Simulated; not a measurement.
Molecule: sum formula AlO₂H₃, net charge 0, singlet state. SMILES: [OH][AlH][OH]
Geometry from a B3LYP-D3(BJ)/def2-TZVP optimisation:
```xyz
6

O     -1.5121    -0.2452     0.0971
Al     0.0247     0.4563    -0.0076
O      1.3786    -0.5665    -0.0780
H     -1.6683    -1.1905     0.1195
H      0.1299     2.0173    -0.0351
H      2.2854    -0.2646    -0.1383
```


Property: enthalpy of formation at 298 K (from the atomisation energy, B3LYP-D3(BJ)/def2-TZVP harmonic zero-point and thermal terms from the program, and the atoms' enthalpies of formation in the G2/97 table; no spin-orbit terms, and no core term in the frozen-core levels), in kcal/mol. Valence correlation only, unless marked. Open shells are spin-unrestricted. No spin-orbit coupling. Non-relativistic. The coupled-cluster limit lacks core correlation, which all-electron functionals hold. Basis-set limits of correlation are two-point, X^-3; Hartree-Fock from the larger set (for Q and 5 zeta extrapolated as (X+1)exp(-9√X)).

```csv
level,program,enthalpy of formation at 298 K (kcal/mol)
HF/6-31G*,unnamed code,25.3
HF/cc-pV(D+d)Z,unnamed code,22.0
PBE-D4/def2-TZVPD,unnamed code + dftd4,-147.1
revPBE/def2-TZVPD,unnamed code,-127.5
BHLYP-D3(BJ)/def2-TZVPD,unnamed code + dftd3,-122.3
CAM-B3LYP/def2-TZVPD,unnamed code,-145.6
LC-wPBE-D3(BJ)/def2-TZVPD,unnamed code + dftd3,-142.9
```

**Question.** What does CCSD(T)/CBS(cc-pV(Q+d)Z,cc-pV(5+d)Z) give?

**Answer.** -151.1 kcal/mol
